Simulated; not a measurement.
Structure relaxation of RuAu3

These are results of DFT PBE, scalar-relativistic, plane waves, PAW, not measurements. Cutoff 420 eV, Γ-centred k mesh, Gaussian smearing, no spin polarisation in the final step.

The start puts RuAu3 on the Ni3Sn (D0_19) structure type (P6_3/mmc, No. 194), with Ru in place of Sn, Au in place of Ni, at a guessed volume.

```xyz
8
Lattice="5.8391 0.0000 0.0000 -2.9195 5.0568 0.0000 0.0000 0.0000 4.6868" Properties=species:S:1:pos:R:3 pbc="T T T"
Ru    0.0000    3.3712    1.1717
Ru    2.9195    1.6856    3.5151
Au    2.9195    3.3678    1.1717
Au   -1.4569    4.2123    3.5151
Au    1.4627    0.8445    1.1717
Au    0.0000    1.6890    3.5151
Au    4.3764    0.8445    1.1717
Au    1.4569    4.2123    3.5151
```

Cell and atoms relax at zero pressure; the relaxation can't lower the symmetry of the start. After a coarse first stage the cell is made exact in the group found at 0.06 Å.

The zero of energy is the elements' standard structures at the same level; no fitted shifts are applied.

(1) Which crystal results?

(2) What are its volume, energy, density and gap?

Answers

(1) It keeps P6_3/mmc (No. 194). The result has the Ni3Sn (D0_19) structure. Conventional cell: a = 5.793 Å, c = 4.675 Å. Ru has 12 Au at 2.86–2.90 Å; around Au lie 8 Au at 2.85–2.95 Å and 4 Ru at 2.86–2.90 Å.

```xyz
8
Lattice="5.7931 0.0000 0.0000 -2.8965 5.0169 0.0000 0.0000 0.0000 4.6748" Properties=species:S:1:pos:R:3 pbc="T T T"
Ru    0.0000    3.3446    1.1687
Ru    2.8965    1.6723    3.5061
Au    2.8965    3.3151    1.1687
Au   -1.4227    4.1660    3.5061
Au    1.4738    0.8509    1.1687
Au    0.0000    1.7018    3.5061
Au    4.3192    0.8509    1.1687
Au    1.4227    4.1660    3.5061
```

(2) The volume per atom is 16.98 Å³, the density is 16.91 g/cm³ and the energy over the elements is 0.42 eV/atom. The gap on the 6×6×8 mesh is 0 eV (a metal).

The final run used a 6×6×8 mesh on its 8-atom cell and 0.10 eV smearing. The k mesh leaves about 4 meV/atom of noise in metals. Spin–orbit coupling is left out. Symmetry constrained the relaxation, so the result can be a saddle point.

Cost: 3 runs of about 2.5 core-minutes in all, on Arm Neoverse V2 (shared hosts).